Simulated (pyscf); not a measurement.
Structures and frequencies: ωB97X-D3(BJ)/def2-SVP in PySCF.

Estimate by transition-state theory the rate constant of H₃C–Cl (SMILES CCl) + F–AlH–F (SMILES [F][AlH][F]) → CH₄ (SMILES C) + F–Al(F)–Cl (SMILES [F][Al]([F])[Cl]) (singlet surface; C–Cl, Al–H broken, C–H, Al–Cl formed) at 600 K, with ωB97M-D3(BJ)/def2-TZVP energies (ideal gas, 1 atm, RRHO with modes under 100 cm⁻¹ raised to 100, one conformer, R ln 2 for chiral ones without a mode under 150 cm⁻¹; no tunnelling).

The electronic barrier is 34.4 kcal/mol and the thermal terms add +20.5, so ΔG‡ = 54.9 kcal/mol. With k_BT/h = 1.25e+13 s⁻¹ and RT = 1.192 kcal/mol, and a volume of 8.18e-20 cm³ per molecule at 1 atm, k = 1.0e-26 cm³ molecule⁻¹ s⁻¹. Wigner's tunnelling factor for 848i cm⁻¹ would be 1.17. A shift of 1 kcal/mol in the barrier changes k by a factor 2.3. On the reactant side the descent ends in an adduct with a Al–Cl contact (not fully relaxed), 16.3 kcal/mol under the separated species and 49.2 kcal/mol under the saddle at ωB97X-D3(BJ)/def2-TZVP. On the product side the descent ends in a complex, 6.8 kcal/mol under the separated species and 93.5 kcal/mol under the saddle at ωB97X-D3(BJ)/def2-TZVP. What is counted as formed (Al–Cl) is already present as a longer contact in the reactant adduct; forming that adduct is a step of its own. One saddle was located; it need not be the lowest between these sides.
